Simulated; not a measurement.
We consider MgSiN₂ (Pna2₁, No. 33), described by r²SCANh (PAW).

Numerical settings: plane-wave cutoff 520 eV, 4×4×4 k mesh, Fermi–Dirac smearing 0.01 eV, scalar-relativistic PAW data made under PBE.

Cell (measured lattice):

MgN₂Si has the orthorhombic space group Pna2₁ (No. 33), Pearson symbol oP16. Conventional cell: a = 5.271 Å, b = 6.469 Å, c = 4.984 Å, α = 90.00°, β = 90.00°, γ = 90.00°. N1 on 4a has 2 Si at 1.732–1.744 Å and 2 Mg at 2.062–2.074 Å (tetrahedral). N2 on 4a is surrounded by 2 Si at 1.761–1.767 Å and 2 Mg at 2.100–2.126 Å. Si on 4a is coordinated by 4 N at 1.732–1.767 Å (tetrahedral). Mg on 4a is coordinated by 4 N at 2.062–2.126 Å (tetrahedral). (Neighbours: up to the widest gap in distance over summed covalent radii, below 1.35, at either atom; cation-cation and far metal-metal contacts left out.)

### Question
What does this level give for the band gap and smallest direct gap on the k points sampled?

### Answer

- band gap: 5.49 eV (on the SCF k mesh) (indirect)
- smallest direct gap on the k points sampled: 5.93 eV

Note: cell and atoms aren't relaxed at this level (largest force component 0.15 eV/Å, pressure -1.9 GPa).

Computed values are for the static lattice.
